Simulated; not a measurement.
HO, charge -1, triplet, geometry from GFN2-xTB of the parent state (a state made from the parent by changing its charge; the spin is typed, not shown lowest) (a gas-phase anion, which may not be bound at this level); the program with R2SCAN/STO-3G.

Here is a job for the program.
Input:
```yaml
crystal:
  periodic: [false, false, false]
  atoms:
    - {symbol: O, position_ang: [-0.00000000, -0.00000000, -0.10875415]}
    - {symbol: H, position_ang: [0.00000000, 0.00000000, 0.87003317]}
basis:
  gaussian:
    orbitals: STO-3G
hamiltonian:
  xc: r2scan
total_charge: -1
magnetization: {spin_polarized: true, initial_magnetization: 2}
```

### Question
What does the program print? Leave out banner, timings and long lists.

### Answer

```
Functional definition: r2SCAN
76 factors; integrals over basis functions are off by at most 1.0e-5 eV
mean field evaluation 1: about -2014.5718 eV, gradient 6.0e0 eV
mean field evaluation 2: about -2014.9481 eV, gradient 8.0e-1 eV
mean field evaluation 4: about -2014.9292 eV, gradient 3.9e-2 eV
mean field evaluation 8: about -2014.9292 eV, gradient 7.5e-5 eV
mean field -2014.92923325 eV, -74.0472835540 hartree, gradient 7.5e-5 eV, S^2 2.000000; 0 other end points of the search recorded, 0 dependent functions left out
reference -2014.92923631 eV, -74.0472836664 hartree; 6, 4 occupied and 0, 2 virtual orbitals, 76 factors
Total energy: -2014.92923631 eV, -74.0472836664 hartree
```
